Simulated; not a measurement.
Input (RPA@PBE/cc-pVTZ):

Input:
```yaml
crystal:
  periodic: [false, false, false]
  atoms:
    - {symbol: C, position_ang: [-0.10644814, 0.00012443, 0.65826033]}
    - {symbol: C, position_ang: [-0.01250920, 1.23540580, -0.20866068]}
    - {symbol: C, position_ang: [-0.01309094, -1.23546271, -0.20828770]}
    - {symbol: H, position_ang: [0.75140505, 0.00002762, 1.35496915]}
    - {symbol: H, position_ang: [0.06818934, 2.15573248, 0.38660255]}
    - {symbol: H, position_ang: [0.06717427, -2.15564754, 0.38725335]}
    - {symbol: H, position_ang: [0.85621810, 1.26051106, -0.94069973]}
    - {symbol: H, position_ang: [-0.90284048, 1.36033553, -0.84804432]}
    - {symbol: H, position_ang: [-0.90348099, -1.36016621, -0.84763366]}
    - {symbol: H, position_ang: [0.85562439, -1.26119803, -0.94031908]}
basis:
  gaussian:
    orbitals: cc-pVTZ
hamiltonian:
  xc: pbe
total_charge: -1
magnetization: {spin_polarized: false}
correlation: {method: rpa, electrons: outside_noble_gas}
```

Output:

```
Functional definition: PBE
integrals: 0.27 GiB planned
1048 factors; integrals over basis functions are off by at most 1.1e-3 eV
mean field: 0.92 GiB planned
mean field evaluation 1: about -3212.0294 eV, gradient 5.3e1 eV
mean field evaluation 2: about -3212.0171 eV, gradient 5.3e1 eV
mean field evaluation 4: about -3218.0292 eV, gradient 2.5e1 eV
mean field evaluation 8: about -3219.5878 eV, gradient 3.0e-1 eV
mean field evaluation 16: about -3219.5871 eV, gradient 4.7e-5 eV
mean field evaluation 32: about -3185.3177 eV, gradient 4.1e1 eV
mean field -3219.58706950 eV, -118.3176424895 hartree, gradient 1.5e-6 eV, S^2 0.000000; 0 other end points of the search recorded, 0 dependent functions left out
3 core orbitals not correlated
reference -3199.26570966 eV, -117.5708462897 hartree; 10, 10 occupied and 175, 175 virtual orbitals, 1048 factors
Total energy: -3225.14710105 eV, -118.5219698802 hartree
```

It need not be the lowest isomer of its formula. Whether it binds its extra electron was not tested at this geometry.
